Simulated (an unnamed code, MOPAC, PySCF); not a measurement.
Pair of molecules: CH4 (SMILES C) (first 5 atoms) with CH4 (SMILES C); geometry from B3LYP-D3(BJ)/def2-TZVP, rigid monomers moved along the line of their centres of mass till C1···C6 is 4.23 Å.
(charge 0, multiplicity 1):
```xyz
10

C      0.04221    -0.11212     0.06519
H     -0.06439    -1.09326     0.52546
H      0.07892    -0.21941    -1.01808
H     -0.80742     0.51079     0.34105
H      0.96165     0.35403     0.41628
C     -0.05486     0.14571     4.28528
H     -0.27111     1.10913     3.82603
H     -0.80611    -0.57921     3.97534
H      0.92926    -0.19426     3.96613
H     -0.07141     0.24664     5.36964
```

Monomers are frozen at their geometry in the pair; levels with a basis set take the counterpoise correction. Rows marked so take none.

Frozen-core correlation. CBS: X⁻³ extrapolation of the correlation energy, Hartree–Fock from the larger set. Rows in 6-311+G**, 6-31G*, STO-3G carry no dispersion term and start afresh at each structure (6-31G* with six Cartesian d functions). MP2/6-31G* freezes PySCF's default core. The state that AM1 reach isn't checked.

The values were computed with the unnamed code; MOPAC for AM1 (differences of heats of formation); PySCF for 6-311+G** rows, 6-31G* rows, STO-3G rows, the dispersion terms.

Other levels give for the interaction energy: PBE/def2-TZVPPD -0.16; B3LYP/def2-TZVPPD 0.16; B3LYP-D3(BJ)/def2-TZVPPD -0.30; wB97M-V/def2-TZVPPD -0.30; MP2/CBS(aug-cc-pVDZ, aug-cc-pVTZ) + ΔCCSD(T)/aug-cc-pVDZ -0.33 kcal/mol.

**Question.** What do these common cheap choices give for the same quantity: AM1, HF/STO-3G (no counterpoise), HF/6-31G* (no counterpoise), BP86/6-31G* (no counterpoise), B3LYP/6-31G* (no counterpoise), B3LYP/6-311+G** (no counterpoise), M06-2X/6-31G* (no counterpoise), MP2/6-31G* (no counterpoise)?

**Answer.** AM1 0.09; HF/STO-3G (no counterpoise) 0.03; HF/6-31G* (no counterpoise) 0.00; BP86/6-31G* (no counterpoise) 0.27; B3LYP/6-31G* (no counterpoise) 0.06; B3LYP/6-311+G** (no counterpoise) 0.17; M06-2X/6-31G* (no counterpoise) -0.39; MP2/6-31G* (no counterpoise) -0.18 kcal/mol. They span -0.39 to 0.27 kcal/mol.
